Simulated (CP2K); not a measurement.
# AlNH3 (SMILES [NH2][AlH]) at UPBE/TZV2P-MOLOPT-PBE-GTH (core potential)

What is the vertical ionisation energy of AlNH3 at UPBE/TZV2P-MOLOPT-PBE-GTH (core potential)? 

The results are computed with CP2K 2026.2.

1 further run of the same task is left out (set aside as unsound or not needed).

### 1 The system as given

AlNH3 has 5 atoms, charge 0, and is taken as a doublet. SMILES: `[NH2][AlH]`. The shape is that of a PBE0-D4/def2-TZVP optimisation. This is one conformer, not always the lowest.

Bond lengths: N1–Al2 1.774 Å, N1–H3 1.007 Å, N1–H4 1.009 Å, Al2–H5 1.604 Å. Angles: N1–Al2–H5 115.7°, Al2–N1–H3 125.4°, Al2–N1–H4 124.3°, H3–N1–H4 110.2°.

### 2 A single-point energy at UPBE/TZV2P-MOLOPT-PBE-GTH (core potential)

qs.inp reads:

```
&GLOBAL
  PROJECT qs
  RUN_TYPE ENERGY
  PRINT_LEVEL MEDIUM
&END

&FORCE_EVAL
  METHOD QUICKSTEP
  &DFT
    BASIS_SET_FILE_NAME BASIS_MOLOPT_UZH
    POTENTIAL_FILE_NAME POTENTIAL_UZH
    CHARGE 0
    MULTIPLICITY 2
    UNRESTRICTED_KOHN_SHAM T
    &QS
      METHOD GPW
      EPS_DEFAULT 1.0E-10
    &END
    &MGRID
      CUTOFF 400
      REL_CUTOFF 50
      NGRIDS 4
    &END
    &POISSON
      PERIODIC NONE
      POISSON_SOLVER MULTIPOLE
    &END
    # SCF settings
    &SCF
      SCF_GUESS ATOMIC
      EPS_SCF 1.0E-05
      MAX_SCF 40
      &OT ON
        MINIMIZER DIIS
        PRECONDITIONER FULL_ALL
      &END
      &OUTER_SCF
        EPS_SCF 1.0E-05
        MAX_SCF 2
      &END
    &END
    &XC
      &XC_FUNCTIONAL PBE
      &END
    &END
    &PRINT
      &MOMENTS
        PERIODIC F
        REFERENCE COM
        MAX_MOMENT 1
      &END
      &MO_CUBES
        NLUMO 2
        NHOMO -1
        WRITE_CUBE F
      &END
      &HIRSHFELD OFF
      &END
    &END
  &END
  &SUBSYS
    &CELL
      ABC [angstrom] 8.8 10.5 8.4
      PERIODIC NONE
    &END
    &COORD
      N     -0.116600    -0.660800     0.175100
      Al     0.836600     0.833900     0.120800
      H      0.148500    -1.505300     0.655500
      H     -1.010300    -0.782800    -0.277400
      H      0.191800     2.041400    -0.715400
    &END
    &TOPOLOGY
      &CENTER_COORDINATES
      &END
    &END
    &KIND N
      BASIS_SET TZV2P-MOLOPT-PBE-GTH-q5
      POTENTIAL GTH-PBE-q5
    &END
    &KIND Al
      BASIS_SET TZV2P-MOLOPT-PBE-GTH-q3
      POTENTIAL GTH-PBE-q3
    &END
    &KIND H
      BASIS_SET TZV2P-MOLOPT-PBE-GTH-q1
      POTENTIAL GTH-PBE-q1
    &END
  &END
&END
```

On the command line:

```console
$ OMP_NUM_THREADS=1 cp2k.psmp qs.inp > qs.out
```

Log:

```text
CP2K| version string:                                       CP2K version 2026.2
[...]
 GLOBAL| Method name                                                        CP2K
[...]
 GLOBAL| Run type                                                         ENERGY
[...]
 DFT| Spin unrestricted (spin-polarized) Kohn-Sham calculation               UKS
 DFT| Multiplicity                                                             2
[...]
 DFT| Charge                                                                   0
[...]
 FUNCTIONAL| PBE:
 QS| Method:                                                                 GPW
[...]
 QS| Density cutoff [a.u.]:                                                200.0
[...]
 QS| Relative density cutoff [a.u.]:                                        25.0
[...]
                             - Atoms:                                          5
[...]
                             - Spherical basis functions:                    100
[...]
 Number of electrons:                                                          6
[...]
     1 OT DIIS     0.15E+00    5.5     0.05846785       -13.1185891664 -1.31E+01
[...]
    13 OT DIIS     0.15E+00    5.4     0.00000411       -13.7424214344 -3.07E-08
  *** SCF run converged in    13 steps ***
[...]
  Overlap energy of the core charge distribution:               0.00000022382993
  Self energy of the core charge distribution:                -34.70819468285161
  Core Hamiltonian energy:                                      9.99892937708326
  Hartree energy:                                              15.31511530178554
  Exchange-correlation energy:                                 -4.34827165422431
  Total energy:                                               -13.74242143437718
[...]
                     Mulliken Population Analysis
 #  Atom  Element  Kind  Atomic population (alpha,beta) Net charge  Spin moment
       1     N        1         2.649532     2.687013    -0.336545    -0.037482
       2     Al       2         1.796608     0.884304     0.319088     0.912304
       3     H        3         0.459469     0.471317     0.069213    -0.011848
       4     H        3         0.480088     0.457850     0.062062     0.022238
       5     H        3         0.614303     0.499515    -0.113818     0.114788
 # Total charge and spin        6.000000     5.000000    -0.000000     1.000000
[...]
  Dipole moment [Debye]
    X= -0.3009875E+00 Y= -0.1060965E+01 Z=  0.2603789E+00  Total=      1.1331538
[...]
 WARNING : did not converge in ot_eigensolver
 number of iterations          299  exceeded maximum
 current gradient / target gradient   1.9623232943549547E-004  /    1.0000000000000001E-005
[...]
 WARNING : did not converge in ot_eigensolver
 number of iterations          299  exceeded maximum
 current gradient / target gradient   2.5560549102028714E-005  /    1.0000000000000001E-005
[...]
 HOMO - LUMO gap [eV] :    3.643839
 ENERGY| Total FORCE_EVAL ( QS ) energy [hartree]            -13.742421434377178
[...]
```

It took 85 s on 1 thread of Intel Xeon at 2.50GHz (Skylake/Cascade Lake), shared host; peak memory 0.86 GiB.

### 3 The singlet cation

mol.inp reads:

```
&GLOBAL
  PROJECT_NAME mol
  RUN_TYPE ENERGY
  PRINT_LEVEL MEDIUM
&END GLOBAL

&FORCE_EVAL
  METHOD Quickstep
  &DFT
    BASIS_SET_FILE_NAME BASIS_MOLOPT_UZH
    POTENTIAL_FILE_NAME POTENTIAL_UZH
    CHARGE 1
    MULTIPLICITY 1
    &QS
      METHOD GPW
      EPS_DEFAULT 1.0E-10
    &END QS
    # real-space grids
    &MGRID
      CUTOFF 400
      REL_CUTOFF 50
      NGRIDS 4
    &END MGRID
    # isolated system
    &POISSON
      PERIODIC NONE
      POISSON_SOLVER MULTIPOLE
    &END POISSON
    # self-consistent field
    &SCF
      SCF_GUESS ATOMIC
      EPS_SCF 1.0E-06
      MAX_SCF 80
      ADDED_MOS 10
      &DIAGONALIZATION
        ALGORITHM STANDARD
      &END DIAGONALIZATION
      &MIXING
        METHOD PULAY_MIXING
        ALPHA 0.3
        NBUFFER 4
      &END MIXING
    &END SCF
    # functional
    &XC
      &XC_FUNCTIONAL PBE
      &END XC_FUNCTIONAL
    &END XC
    &PRINT
      &MOMENTS
        PERIODIC F
        REFERENCE COM
        MAX_MOMENT 1
      &END MOMENTS
      &MO ON
        ENERGIES T
        OCCUPATION_NUMBERS T
        NDIGITS 6
        &EACH
          QS_SCF 0
        &END EACH
        ADD_LAST NUMERIC
      &END MO
      &HIRSHFELD OFF
      &END HIRSHFELD
    &END PRINT
  &END DFT
  # atoms, cell and kinds
  &SUBSYS
    # box in angstrom
    &CELL
      ABC [angstrom] 8.8 10.5 8.4
      PERIODIC NONE
    &END CELL
    &COORD
      N     -0.116600    -0.660800     0.175100
      Al     0.836600     0.833900     0.120800
      H      0.148500    -1.505300     0.655500
      H     -1.010300    -0.782800    -0.277400
      H      0.191800     2.041400    -0.715400
    &END COORD
    &TOPOLOGY
      &CENTER_COORDINATES
      &END CENTER_COORDINATES
    &END TOPOLOGY
    &KIND N
      BASIS_SET TZV2P-MOLOPT-PBE-GTH-q5
      POTENTIAL GTH-PBE-q5
    &END KIND
    &KIND Al
      BASIS_SET TZV2P-MOLOPT-PBE-GTH-q3
      POTENTIAL GTH-PBE-q3
    &END KIND
    &KIND H
      BASIS_SET TZV2P-MOLOPT-PBE-GTH-q1
      POTENTIAL GTH-PBE-q1
    &END KIND
  &END SUBSYS
&END FORCE_EVAL
```

On the command line:

```console
$ OMP_NUM_THREADS=1 cp2k.psmp mol.inp > mol.out
```

Log:

```text
CP2K| version string:                                       CP2K version 2026.2
[...]
 GLOBAL| Method name                                                        CP2K
[...]
 GLOBAL| Run type                                                         ENERGY
[...]
 DFT| Spin restricted Kohn-Sham (RKS) calculation                            RKS
 DFT| Multiplicity                                                             1
[...]
 DFT| Charge                                                                   1
[...]
 FUNCTIONAL| PBE:
 QS| Method:                                                                 GPW
[...]
 QS| Density cutoff [a.u.]:                                                200.0
[...]
 QS| Relative density cutoff [a.u.]:                                        25.0
[...]
                             - Atoms:                                          5
[...]
                             - Spherical basis functions:                    100
[...]
 Number of electrons:                                                         10
[...]
     1 NoMix/Diag. 0.30E+00    3.1     1.37932462       -12.7881070909 -1.28E+01
[...]
    21 Pulay/Diag. 0.30E+00    3.6     0.00000050       -13.4554767274 -2.39E-06
  *** SCF run converged in    21 steps ***
[...]
  Overlap energy of the core charge distribution:               0.00000022382993
  Self energy of the core charge distribution:                -34.70819468285161
  Core Hamiltonian energy:                                      9.70350368385666
  Hartree energy:                                              15.63846698030129
  Exchange-correlation energy:                                 -4.08925293251700
  Total energy:                                               -13.45547672738072
[...]
                     Mulliken Population Analysis
 #  Atom  Element  Kind  Atomic population                           Net charge
       1     N        1          5.329168                             -0.329168
       2     Al       2          1.950201                              1.049799
       3     H        3          0.878836                              0.121164
       4     H        3          0.864063                              0.135937
       5     H        3          0.977733                              0.022267
 # Total charge                             10.000000                  1.000000
[...]
  Dipole moment [Debye]
    X=  0.2356514E+01 Y=  0.1235404E+01 Z=  0.8284225E+00  Total=      2.7866944
 ENERGY| Total FORCE_EVAL ( QS ) energy [hartree]            -13.455476727380722
[...]
```

Run time: 74 s. Hardware: 1 thread of Intel Xeon at 2.50GHz (Skylake/Cascade Lake), shared host; peak memory 0.93 GiB.

### 4 What came out

Level: UPBE/TZV2P-MOLOPT-PBE-GTH (core potential).

```
                                          quantity         value
                       doublet AlNH3: total energy  -13.74242 Eh
                      doublet AlNH3: dipole moment        1.13 D
 doublet AlNH3: HOMO energy (highest over α and β)      -4.53 eV
  doublet AlNH3: LUMO energy (lowest over α and β)      -2.48 eV
                               doublet AlNH3: ⟨S²⟩         0.754
                      singlet cation: total energy  -13.45548 Eh
                       singlet cation: HOMO energy     -12.14 eV
                       singlet cation: LUMO energy     -10.70 eV
                     singlet cation: HOMO–LUMO gap       1.44 eV
vertical ionisation energy (to the singlet cation)      7.808 eV
```

**Reading.** The vertical ionisation energy comes to 7.81 eV (753 kJ/mol). Only the singlet of the ionised species was computed; a triplet could lie lower.
